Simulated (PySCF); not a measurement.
## NMR parameters from quadrupole coupling constants

Species: C5H13N.
Numbering: `[CH3:1][CH2:2][CH2:3][CH2:4][NH:5][CH3:6]` (hydrogens: H7, H8, H9 on C1; H10, H11 on C2; H12, H13 on C3; H14, H15 on C4; H16 on N5; H17, H18, H19 on C6)

Structure used (PBE0-D3(BJ)/def2-SVP), in Å, numbered top down from 1:
```xyz
19
C5H13N angstrom
C     -2.9743    0.7482   -0.1797
C     -1.5523    0.5629   -0.6845
C     -0.5887    0.0859    0.3920
C      0.8285   -0.1274   -0.1105
N      1.7211   -0.5146    0.9538
C      3.0803   -0.7335    0.5339
H     -3.6466    1.1017   -0.9762
H     -3.0136    1.4833    0.6402
H     -3.3868   -0.1973    0.2083
H     -1.1817    1.5147   -1.1050
H     -1.5474   -0.1555   -1.5234
H     -0.9664   -0.8604    0.8236
H     -0.5580    0.8084    1.2253
H      0.8128   -0.8583   -0.9543
H      1.2044    0.8164   -0.5474
H      1.3589   -1.3421    1.4221
H      3.5130    0.2096    0.1597
H      3.2010   -1.4866   -0.2773
H      3.6958   -1.0554    1.3876
```

Computed at PBE0/pcSseg-1 (PySCF, non-relativistic):

```json
{"atom": "N5", "environment": "secondary amine nitrogen", "nucleus": "14N", "spin I": "1", "Q (b)": "0.02044", "CQ = χzz (MHz)": "-6.067", "η": "0.078"}
```

Q: Which field gradients stand behind these couplings (CQ in MHz = 234.96 × Q in b × Vzz in au)?

A: Vxx = −Vzz(1 − η)/2 and Vyy = −Vzz(1 + η)/2, in au:

```csv
atom,Vxx (au),Vyy (au),Vzz (au),Vzz (10²¹ V/m²)
N5,0.582,0.681,-1.263,-12.28
```

Q: Give the quadrupolar product PQ = |CQ|√(1 + η²/3), the quadrupolar frequency νQ = 3|CQ|/[2I(2I − 1)] and the Larmor frequency ν0 = |g| × 7.62259 MHz/T × B at 14.1 T, with g(14N) = 0.40376.

A: 
| atom | PQ (MHz) | νQ (MHz) | ν0 (MHz) | νQ/ν0 |
| --- | --- | --- | --- | --- |
| N5 | 6.073 | 9.101 | 43.40 | 0.210 |

For N5: PQ = 6.067 × 1.0010, νQ = 6.067 × 1.5000, ν0 = 3.0777 MHz/T × 14.1 T.

Isolated species at its PBE0-D3(BJ)/def2-SVP geometry (one conformer only). The small basis limits the accuracy of the gradients.

The run behind these numbers computed NMR shieldings as well. Hardware: one thread, Arm Neoverse V1 (aarch64), shared host with 32 logical CPUs at a one-minute load of 22. Cost: 24 s of wall time (grids of density and orbitals included), 0.95 GiB resident at most.
